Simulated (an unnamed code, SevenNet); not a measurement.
Equilibrium volume per atom (Å³/atom) of solids drawn from the class of sulfides, selenides and tellurides, at two levels: the machine-learned potential SevenNet-0 (trained on PBE and PBE+U data), and PBE in the unnamed code (PAW).

| solid | SevenNet-0 | PBE | shift (%) |
|---|---|---|---|
| GeSe (Pnma, No. 62) | 24.18 | 24.62 | +1.8 |
| GeS (Pnma, No. 62) | 21.81 | 22.03 | +1.0 |
| HgS (P3₂21, No. 154) | 27.25 | 28.08 | +3.0 |
| GaS (P6₃/mmc, No. 194) | 24.89 | 25.36 | +1.9 |
| SnSe (Pnma, No. 62) | 28.24 | 28.32 | +0.3 |
| chalcopyrite CuGaSe2 | 22.61 | 22.64 | +0.1 |
| SiSe2 (Ibam, No. 72) | 35.31 | 36.76 | +4.1 |

The shifts run from +0.1 % to +4.1 %, with a median of +1.8 %.

Over all 7 rows PBE is the larger in 7.

Database compounds that came out metallic weren't drawn.

Run without spin polarisation: GeSe, GeS, HgS, SnSe, chalcopyrite CuGaSe2, SiSe2.

Spin–orbit coupling is left out, also for the solids with elements from indium on (HgS, SnSe); its size isn't shown.

Caveats: neither level includes a dispersion correction, and the cells of HgS (weakly bound chains) and GaS (weakly bound layers) come out over a tenth larger in volume than the published ones at both levels; SiSe2 is also built of weakly bound chains, so its volumes, and the largest shift in the table, are likewise unreliable without dispersion; the gap of the solid is closed in this run (PBE: chalcopyrite CuGaSe2). The unnamed code's density-functional and Hartree–Fock values are scalar-relativistic unless marked +SOC, with PAW data made under PBE.

The unnamed code is a program for electronic structure.
